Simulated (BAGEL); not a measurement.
# HF/3-21G (density fitting with qzvpp-jkfit) run of PNH4 (SMILES N=[PH3])

Aim: the vertical singlet–triplet gap of PNH4 at HF/3-21G (density fitting with qzvpp-jkfit), from 2 runs. 

The calculation is run with BAGEL 1.2.2.

## Step 1: The structure to begin with

PNH4: 6 atoms, total charge 0, spin state singlet. As SMILES, `N=[PH3]`. The shape is that of a GFN2-xTB optimisation.

Bond lengths: N1–P2 1.541 Å, N1–H3 1.008 Å, P2–H4 1.400 Å, P2–H5 1.400 Å, P2–H6 1.376 Å. Angles: N1–P2–H4 122.7°, N1–P2–H5 122.7°, N1–P2–H6 107.3°, P2–N1–H3 115.5°, H4–P2–H5 97.9°, H4–P2–H6 101.3°, H5–P2–H6 101.2°.

## Step 2: A single-point energy at HF/3-21G (density fitting with qzvpp-jkfit)

File input.json:

```json
{ "bagel": [

{
  "title": "molecule",
  "basis": "3-21g",
  "df_basis": "qzvpp-jkfit",
  "angstrom": true,
  "geometry": [
    { "atom": "N", "xyz": [       0.614450,      -0.712610,       0.868100 ] },
    { "atom": "P", "xyz": [      -0.156770,       0.225050,      -0.081540 ] },
    { "atom": "H", "xyz": [       1.035260,      -1.519270,       0.433750 ] },
    { "atom": "H", "xyz": [      -1.299680,      -0.179570,      -0.781270 ] },
    { "atom": "H", "xyz": [       0.465280,       0.930830,      -1.118320 ] },
    { "atom": "H", "xyz": [      -0.658550,       1.255570,       0.679280 ] }
  ]
},

{ "title": "hf" },

{ "title": "print", "file": "orbitals.molden", "orbitals": true }

]}
```

Run with:

```
BAGEL_NUM_THREADS=1 BAGEL input.json > input.out
```

The program printed:

```text
* using 1 threads per process

  ===============================================================
  ===============================================================

  *** Geometry ***

  { "atom" : "N", "xyz" : [      1.161142,     -1.346638,      1.640471 ] },
  { "atom" : "P", "xyz" : [     -0.296252,      0.425283,     -0.154088 ] },
  { "atom" : "H", "xyz" : [      1.956358,     -2.871004,      0.819669 ] },
  { "atom" : "H", "xyz" : [     -2.456039,     -0.339338,     -1.476386 ] },
  { "atom" : "H", "xyz" : [      0.879252,      1.759014,     -2.113319 ] },
  { "atom" : "H", "xyz" : [     -1.244479,      2.372683,      1.283653 ] },

  Number of auxiliary basis functions:      277

  Since a DF basis is specified, we compute 2- and 3-index integrals:
    o Being stored without compression. Storage requirement is 0.002 GB

  Number of basis functions:       30
  Number of electrons      :       26

    * METHOD: MOLECULE                             0.04

  *** RHF ***

  === Nuclear Repulsion ===
    66.1910095318

      * DIIS with orbital gradients will be used.

  === RHF iteration (3-21g) ===
      0       -395.16341345          0.04138393           0.00
      1       -395.23173976          0.03086335           0.00
      2       -395.31151913          0.00214392           0.00
      3       -395.31213737          0.00021069           0.00
      4       -395.31215209          0.00007933           0.00
      5       -395.31215349          0.00001459           0.00
      6       -395.31215355          0.00000331           0.00
      7       -395.31215355          0.00000111           0.00
      8       -395.31215355          0.00000028           0.00
      9       -395.31215355          0.00000013           0.00
     10       -395.31215355          0.00000005           0.00
     11       -395.31215355          0.00000002           0.00
     12       -395.31215355          0.00000000           0.00
    * SCF iteration converged.

    * Permanent dipole moment:
           (    0.491355,    -0.403490,     1.225590) a.u.

    * METHOD: HF                                   0.10

    * METHOD: PRINT                                0.00

  ===============================================================
```

Wall time 0.3 s (1 thread of Arm Neoverse V2, shared host).

## Step 3: The triplet, same level

File input.json:

```json
{ "bagel" : [

{
  "title" : "molecule",
  "basis" : "3-21g",
  "df_basis" : "qzvpp-jkfit",
  "angstrom" : true,
  "geometry" : [
    { "atom" : "N", "xyz" : [    0.614450,   -0.712610,    0.868100 ] },
    { "atom" : "P", "xyz" : [   -0.156770,    0.225050,   -0.081540 ] },
    { "atom" : "H", "xyz" : [    1.035260,   -1.519270,    0.433750 ] },
    { "atom" : "H", "xyz" : [   -1.299680,   -0.179570,   -0.781270 ] },
    { "atom" : "H", "xyz" : [    0.465280,    0.930830,   -1.118320 ] },
    { "atom" : "H", "xyz" : [   -0.658550,    1.255570,    0.679280 ] }
  ]
},
{
  "title" : "uhf",
  "nopen" : 2
},
{
  "title" : "print",
  "file" : "orbitals.molden",
  "orbitals" : true
}

]}
```

Run with:

```
BAGEL_NUM_THREADS=1 BAGEL input.json > input.out
```

The program printed:

```text
* using 1 threads per process

  ===============================================================
  ===============================================================

  *** Geometry ***

  { "atom" : "N", "xyz" : [      1.161142,     -1.346638,      1.640471 ] },
  { "atom" : "P", "xyz" : [     -0.296252,      0.425283,     -0.154088 ] },
  { "atom" : "H", "xyz" : [      1.956358,     -2.871004,      0.819669 ] },
  { "atom" : "H", "xyz" : [     -2.456039,     -0.339338,     -1.476386 ] },
  { "atom" : "H", "xyz" : [      0.879252,      1.759014,     -2.113319 ] },
  { "atom" : "H", "xyz" : [     -1.244479,      2.372683,      1.283653 ] },

  Number of auxiliary basis functions:      277

  Since a DF basis is specified, we compute 2- and 3-index integrals:
    o Being stored without compression. Storage requirement is 0.002 GB

  Number of basis functions:       30
  Number of electrons      :       26

    * METHOD: MOLECULE                             0.05

  *** Open-shell HF ***

  === Nuclear Repulsion ===
    66.1910095318

      * DIIS with orbital gradients will be used.

  === UHF iteration (3-21g) ===
      0       -395.01889933          0.06163592           0.01
      1       -395.11457785          0.03204944           0.01
      2       -395.14334807          0.01783225           0.01
      3       -395.15135722          0.00277119           0.01
      4       -395.15304847          0.00052933           0.01
      5       -395.15333136          0.00033109           0.01
      6       -395.15351386          0.00018260           0.01
      7       -395.15357897          0.00008891           0.01
      8       -395.15359256          0.00002702           0.01
      9       -395.15359393          0.00002145           0.01
     10       -395.15359513          0.00001193           0.01
     11       -395.15359540          0.00000638           0.01
     12       -395.15359547          0.00000196           0.01
     13       -395.15359547          0.00000114           0.01
     14       -395.15359547          0.00000058           0.01
     15       -395.15359547          0.00000028           0.01
     16       -395.15359547          0.00000019           0.01
     17       -395.15359547          0.00000016           0.01
     18       -395.15359547          0.00000014           0.01
     19       -395.15359547          0.00000010           0.01
     20       -395.15359547          0.00000005           0.01
     21       -395.15359547          0.00000003           0.01
     22       -395.15359547          0.00000002           0.01
     23       -395.15359547          0.00000001           0.01
    * SCF iteration converged.

    * S^2 (UHF) is 2.0169

    * Permanent dipole moment:
           (    0.087758,    -0.022161,     0.367476) a.u.

    * METHOD: UHF                                  0.28

    * METHOD: PRINT                                0.00

  ===============================================================
```

Run time: 0.5 s. Hardware: 1 thread of Arm Neoverse V2, shared host.

## Step 4: Outcome

At HF/3-21G (density fitting with qzvpp-jkfit):

```
                                        quantity          value
                           singlet: total energy  -395.31215 Eh
                          singlet: dipole moment         3.51 D
                            singlet: HOMO energy       -9.19 eV
                            singlet: LUMO energy        4.95 eV
                          singlet: HOMO–LUMO gap       14.14 eV
                           triplet: total energy  -395.15360 Eh
                          triplet: dipole moment         0.96 D
                                   triplet: ⟨S²⟩          2.017
vertical energy of the triplet above the singlet       4.315 eV
```

In words: At this shape the triplet lies 4.31 eV (416 kJ/mol) above the singlet.
